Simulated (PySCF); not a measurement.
Spectrum to structure. Computed with PySCF 2.14.0, density-fitted response routines, TDDFT B3LYP/def2-SVPD, vertical, gas phase, core orbitals frozen in the response. Geometries: GFN2-xTB, one conformer each.

```csv
state,ν̃ (cm⁻¹),f,"main configurations (H = HOMO, L = LUMO)"
S1,35090,0.0008,H→L (99%)
S2,41460,0.0000,H-2→L (99%)
S3,45540,0.279,H-1→L (83%)
S4,52610,0.0003,"H-1→L+1 (78%), H-1→L+2 (18%)"
S5,54770,0.015,H→L+1 (94%)
S6,58100,0.013,H→L+2 (97%)
S7,59320,0.021,"H-1→L+2 (71%), H-1→L+1 (20%)"
S8,61080,0.180,"H-3→L (46%), H→L+3 (28%), H-2→L+1 (9%)"
```

Triplets computed (Tamm–Dancoff): 3.62, 3.70, 4.83 eV.

Orbital energies (eV): HOMO-3 -9.82, HOMO-2 -8.11, HOMO-1 -7.54, HOMO -7.33, LUMO -1.54, LUMO+1 0.39, LUMO+2 0.80.

Task: Which structure fits? All have the formula C4H5N.
A. `C/C=C\C#N`
B. `N#CC1CC1`
C. `C(/C=N/C)#C`
D. `C/C=C/C#N`

Result: C. Its S1, at 4.35 eV, is the lowest among the candidates; the nearest of the others has S1 at 6.17 eV. S1 is HOMO→LUMO (99%). Löwdin shares by element: HOMO nitrogen 62%, carbon 24% or more, hydrogen 5% or more; LUMO carbon 56% or more, nitrogen 30%. At the same level the other candidates give, for their lowest levels:
- `C/C=C\C#N`: 6.17 eV (f 0.358); 6.34 eV (f 0.000); 6.69 eV (f 0.002); 7.28 eV (f 0.009); 7.45 eV (f 0.000); T1 3.76 eV; HOMO -7.79, LUMO -1.60 eV
- `N#CC1CC1`: 7.09 eV (f 0.002); 7.59 eV (f 0.024); 7.87 eV (f 0.005); 8.04 eV (f 0.006); 8.30 eV (f 0.083); T1 6.25 eV; HOMO -8.40, LUMO 0.04 eV
- `C/C=C/C#N`: 6.17 eV (f 0.426); 6.33 eV (f 0.000); 6.80 eV (f 0.001); 7.24 eV (f 0.001); 7.28 eV (f 0.007); T1 3.76 eV; HOMO -7.77, LUMO -1.59 eV

Run times: 4 timed runs behind this (TDDFT B3LYP/def2-SVPD; inputs of 10 atoms) took 7.7 to 10 s of wall time each, on one thread (processor not recorded).
